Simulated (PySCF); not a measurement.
# triplet AlHO2: levels of theory compared

Wanted: a comparison of 5 runs (UB3LYP/STO-3G, UM06-2X/STO-3G, UPBE0/STO-3G, RPA@PBE/STO-3G, UCCSD(T)/STO-3G) of triplet AlHO2. 

Program for the calculation: PySCF 2.14.0.

### 1 The structure to begin with

AlHO2 has 4 atoms, charge 0, and is taken as a triplet. SMILES of the parent species: `[O]=[Al][OH]`. Geometry: a GFN2-xTB relaxation, a rough one for these elements and not checked as a minimum. That shape belongs to the parent species and isn't relaxed for this state.

Bond lengths: O1–Al2 1.572 Å, Al2–O3 1.628 Å, O3–H4 0.949 Å. Angles: O1–Al2–O3 180.0°, Al2–O3–H4 179.6°.

### 2 A single-point energy at UB3LYP/STO-3G (run 1)

File start.xyz:

```xyz
4

O     -1.605830    -1.403740    -0.651200
Al    -0.474020    -0.415070    -0.191330
O      0.698750     0.609040     0.285100
H      1.381100     1.209770     0.557430
```

File input.py:

```python
from pyscf import gto, dft

mol = gto.Mole()
mol.atom = 'start.xyz'
mol.max_memory = 1860
mol.basis = 'sto-3g'
mol.spin = 2
mol.verbose = 4
mol.charge = 0
mol.build()

mf = dft.UKS(mol)
mf.xc = 'b3lyp'
mf.grids.level = 5
mf.conv_tol = 1e-10
mf.kernel()
if not mf.converged:
    mf = mf.newton().run(mf.mo_coeff, mf.mo_occ)

e_final = mf.e_tot
print('Final energy', e_final)
```

The run is started by

```sh
$ OMP_NUM_THREADS=1 python input.py
```

Log:

```text
PySCF version 2.14.0

[... 54 lines left out ...]
[... the frontier-level lines of each cycle are left out ...]
[... 19 lines left out ...]
[... 11 lines left out ...]
[... 11 lines left out ...]
[... 1 line left out ...]
cycle= 9 E= -388.25311973489  delta_E= -8.81e-08  |g|= 7.13e-05  |ddm|= 0.00123


cycle= 10 E= -388.253119739579  delta_E= -4.69e-09  |g|= 3.72e-06  |ddm|= 0.000168


cycle= 11 E= -388.253119739639  delta_E= -6.04e-11  |g|= 6.65e-07  |ddm|= 3.18e-05


Extra cycle  E= -388.253119739642  delta_E= -2.9e-12  |g|= 6.7e-07  |ddm|= 5.08e-06
converged SCF energy = -388.253119739642  <S^2> = 2.0031198  2S+1 = 3.0020791
Final energy -388.25311973964205
```

Run time: 7.8 s. Hardware: 1 thread of Arm Neoverse N1, shared host; peak memory 0.21 GiB.

### 3 A single-point energy at UM06-2X/STO-3G (run 2)

File calc.py:

```python
from pyscf import gto, dft

mol = gto.M(
    atom=[
    ('O', (-1.605830, -1.403740, -0.651200)),
    ('Al', (-0.474020, -0.415070, -0.191330)),
    ('O', (0.698750, 0.609040, 0.285100)),
    ('H', (1.381100, 1.209770, 0.557430)),
],
    charge=0,
    max_memory=1860,
    basis='sto-3g',
    spin=2,
    verbose=3,
)

mf = dft.UKS(mol, xc='m06-2x')
mf.grids.level = 5
mf.conv_tol = 1e-10
mf.kernel()
if not mf.converged:
    mf = mf.newton().run(mf.mo_coeff, mf.mo_occ)

etot = mf.e_tot
print('E = %.10f Eh' % etot)
```

The run is started by

```sh
$ OMP_NUM_THREADS=1 python calc.py
```

Log:

```text
WARN: HOMO -0.0755311167160158 >= LUMO -0.444372101678053

converged SCF energy = -388.25901202713  <S^2> = 2.0038703  2S+1 = 3.0025791
E = -388.2590120271 Eh
```

Wall time 18 s (1 thread of Arm Neoverse N1, shared host); peak memory 0.22 GiB.

Run 3 isn't shown in full; the table further down has it.

### 4 The energy at RPA@PBE/STO-3G (run 4)

File calc.py:

```python
from pyscf import gto, dft
from pyscf.gw.urpa import URPA

system = gto.M(
    atom='''
O     -3.034579    -2.652684    -1.230590
Al    -0.895768    -0.784369    -0.361561
O      1.320446     1.150919     0.538761
H      2.609901     2.286134     1.053390
''',
    unit='bohr',
    basis='sto-3g',
    spin=2,
    verbose=3,
    max_memory=1860,
)

ks = dft.UKS(system, xc='pbe')
ks.conv_tol = 1e-10
ks.grids.level = 5
ks.kernel()
if not ks.converged:
    ks = ks.newton().run(ks.mo_coeff, ks.mo_occ)

rpa = URPA(ks, frozen=7)
rpa.kernel()
e_exx = ks.to_hf().energy_tot(ks.make_rdm1())
e_final = e_exx + rpa.e_corr
print('Final energy', e_final)
```

The run is started by

```sh
$ OMP_NUM_THREADS=1 python calc.py
```

Log:

```text
WARN: HOMO -0.0803588192565883 >= LUMO -0.39456365297392

WARN: HOMO 0.143619422171646 >= LUMO 0.0898209948127687

WARN: HOMO 0.113210968892917 >= LUMO -0.0106326236003639

WARN: HOMO 0.104660870335767 >= LUMO -0.00852497611405956

WARN: HOMO 0.0987683976510957 >= LUMO -0.0234907080538032

WARN: HOMO 0.0993777966455172 >= LUMO -0.0232459471330678

WARN: HOMO 0.099100621600969 >= LUMO -0.0234719499746978

WARN: HOMO 0.0991108281997882 >= LUMO -0.0234059954791286

WARN: HOMO 0.0991055137099589 >= LUMO -0.0234064456543542

WARN: HOMO 0.0991055286290156 >= LUMO -0.0234065500209258

WARN: HOMO 0.0991055216114962 >= LUMO -0.0234065919649957

converged SCF energy = -387.956131631606  <S^2> = 2.0017953  2S+1 = 3.0011966
E(URPA) = -387.061918970247  E_corr = -0.255737448054752  E_hf = -386.806181522192
Final energy -387.29487500272444
```

Wall time 7.5 s (1 thread of Arm Neoverse N1, shared host); peak memory 0.21 GiB.

### 5 The energy at UCCSD(T)/STO-3G (run 5)

File input.py:

```python
from pyscf import gto, scf, cc

molecule = gto.Mole()
molecule.atom = [
    ('O', (-1.605830, -1.403740, -0.651200)),
    ('Al', (-0.474020, -0.415070, -0.191330)),
    ('O', (0.698750, 0.609040, 0.285100)),
    ('H', (1.381100, 1.209770, 0.557430)),
]
molecule.max_memory = 1860
molecule.verbose = 3
molecule.spin = 2
molecule.charge = 0
molecule.basis = 'sto-3g'
molecule.build()

myscf = scf.UHF(molecule)
myscf.conv_tol = 1e-10
myscf.kernel()
if not myscf.converged:
    myscf = myscf.newton().run(myscf.mo_coeff, myscf.mo_occ)

mycc = cc.CCSD(myscf, frozen=7)
mycc.kernel()
e_t = mycc.ccsd_t()
energy = mycc.e_tot + e_t
print('E(%s) = %.9f' % ('CCSD(T)', energy))
```

The run is started by

```sh
$ OMP_NUM_THREADS=1 python input.py
```

Log:

```text
WARN: HOMO -0.0281897704953809 >= LUMO -0.468230881835665

converged SCF energy = -387.115945028357  <S^2> = 2.0103233  2S+1 = 3.0068743
E(UCCSD) = -387.2039157013744  E_corr = -0.08797067301730241
UCCSD(T) correction = -0.00827078763052666
E(CCSD(T)) = -387.212186489
```

Wall time 1.3 s (1 thread of Arm Neoverse N1, shared host); peak memory 0.1 GiB.

### 6 Overview of the runs

| run | level | frozen core orbitals | integration grid | energy (Eh) | dipole moment (D) of the reference | ⟨S²⟩ | wall time |
| --- | --- | --- | --- | --- | --- | --- | --- |
| 1 | UB3LYP/STO-3G | – | 5 | -388.253120 | 1.15 | 2.003 | 7.8 s |
| 2 | UM06-2X/STO-3G | – | 5 | -388.259012 | 0.87 | 2.004 | 18 s |
| 3 | UPBE0/STO-3G | – | 5 | -388.006204 | 1.08 | 2.003 | 7.5 s |
| 4 | RPA@PBE/STO-3G | 7 | 5 | -387.294875 | 1.63 | 2.002 | 7.5 s |
| 5 | UCCSD(T)/STO-3G | 7 | – | -387.212186 | 0.63 | 2.010 | 1.3 s |

### 7 Outcome

| quantity | value |
| --- | --- |
| run 5: total energy | -387.21219 Eh |
| run 5: dipole moment (Hartree–Fock density) | 0.63 D |
| run 5: HOMO energy (Hartree–Fock orbitals) (highest over α and β) | -1.11 eV |
| run 5: LUMO energy (Hartree–Fock orbitals) (lowest over α and β) | 8.45 eV |
| run 5: correlation energy (7 core orbitals frozen) | -96.2 mEh |
| run 5: (T) correction | -8.27 mEh |
| run 5: ⟨S²⟩ | 2.010 |
| run 5: T1 diagnostic | 0.029 |

In words: Among the runs that give it from their own density at one geometry, the dipole moment runs from 0.87 D (UM06-2X/STO-3G) to 1.15 D (UB3LYP/STO-3G). Totals of different functionals can't be ranked against each other. All runs together took 42 s, the longest 18 s.
